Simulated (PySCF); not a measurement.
Species: C5H2O.
SMILES: `C#CC1=CC1=O`

Method: EOM-IP-CCSD/aug-cc-pVDZ in PySCF, restricted Hartree–Fock reference, 6 core orbitals frozen, non-relativistic, gas phase, PBE0-D3(BJ)/def2-SVP geometry.

Hartree–Fock orbital energies give these Koopmans values (eV): HOMO 10.53, HOMO-1 10.62, HOMO-2 12.15, HOMO-3 13.11, HOMO-4 15.89, HOMO-5 16.23, HOMO-6 16.96, HOMO-7 18.73.

Q: What vertical ionisation energies does EOM-IP-CCSD give?

A: 
| leading hole (HF orbital) | Koopmans (eV) | EOM-IP-CCSD (eV) | change (eV) | one-hole share |
| --- | --- | --- | --- | --- |
| HOMO | 10.53 | 9.30 | -1.23 | 0.95 |
| HOMO-1 | 10.62 | 10.47 | -0.15 | 0.95 |
| HOMO-2 | 12.15 | 11.53 | -0.62 | 0.95 |
| HOMO-3 | 13.11 | 12.47 | -0.64 | 0.94 |
| HOMO-4 | 15.89 | 14.22 | -1.67 | 0.94 |
| HOMO-6 | 16.96 | 14.90 | -2.06 | 0.93 |
| HOMO-5 | 16.23 | 15.06 | -1.17 | 0.91 |
| HOMO-7 | 18.73 | 16.29 | -2.44 | 0.93 |

Q: Does the order of the lines follow the orbital energies?

A: No: the HOMO-6 hole (14.90 eV) falls below the HOMO-5 hole (15.06 eV). The corrections run from -2.44 to -0.15 eV, with a mean of -1.25 eV over the 8 lines; no line lies above its Koopmans value.

Q: At what kinetic energies would He I light (21.22 eV) eject these electrons?

A: 11.92 eV (HOMO), 10.75 eV (HOMO-1), 9.69 eV (HOMO-2), 8.75 eV (HOMO-3), 7.00 eV (HOMO-4), 6.32 eV (HOMO-6), 6.16 eV (HOMO-5), 4.93 eV (HOMO-7).

One root was sought for each valence orbital with −ε under 21 eV, eight at most, so deeper holes and satellites are missing; no vibrational structure.

Time and hardware: the PySCF run behind this (8 atoms in its input) took 4.1 min on one thread of Intel Xeon Platinum 8488C, with a peak memory of 2.9 GiB. The host was shared with other jobs, which can slow a run.
